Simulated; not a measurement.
Input file:

```yaml
crystal:
  periodic: [false, false, false]
  atoms:
    - {symbol: Ge, position_ang: [0.002316, -0.001642, -0.388849]}
    - {symbol: Cl, position_ang: [0.001491, -0.017847, -2.608123]}
    - {symbol: H, position_ang: [0.049485, 0.444869, 1.483937]}
    - {symbol: H, position_ang: [-0.053292, -0.425380, 1.513036]}
basis:
  gaussian: {orbitals: cc-pVDZ}
magnetization: {spin_polarized: true, initial_magnetization: 3}
hamiltonian: {xc: {name: wB97M-V}}
output: {orbitals: {seedname: orbitals}}
```

```sh
$ dft run in.yaml --threads 1 --pin off --events-out ev --progress --plain --max-ram 2393MiB
```

The program prints:

```
  # Of w^i u^j: cxij and so on, Table III.
  gx(w, u) = 1 - cx + cx01*u + cx10*w
  gss(w, u) = css00 + css04*u^4 + css10*w + css20*w^2 + css43*w^4*u^3
  gos(w, u) = cos00 + cos10*w + (cos20 + cos21*u)*w^2 + (cos60 + cos61*u)*w^6
      + integral(e_c_pw_mod_opposite_spin*gos(b97_w_opposite, b97_u_opposite)) + vv10(b, c)
609 factors; integrals over basis functions are off by at most 1.2e-3 eV
163 factors; integrals over basis functions are off by at most 2.1e-5 eV
mean field evaluation 1: about -69064.0488 eV, gradient 6.7e0 eV
mean field evaluation 2: about -69064.4121 eV, gradient 3.8e0 eV
mean field evaluation 4: about -69064.5350 eV, gradient 3.1e-1 eV
mean field evaluation 8: about -69064.5613 eV, gradient 4.7e-2 eV
mean field evaluation 16: about -69064.5613 eV, gradient 3.2e-5 eV
mean field -69064.56133531 eV, -2538.0758154314 hartree, gradient 3.2e-5 eV, S^2 3.754447; 0 other end points of the search recorded, 0 dependent functions left out
reference -69064.56136423 eV, -2538.0758164943 hartree; 27, 24 occupied and 28, 31 virtual orbitals, 609 factors
Total energy: -69064.56136423 eV, -2538.0758164943 hartree
```

Ran on 1 thread of Arm Neoverse V1, shared host: 12 s wall, 0.24 GiB peak host memory.
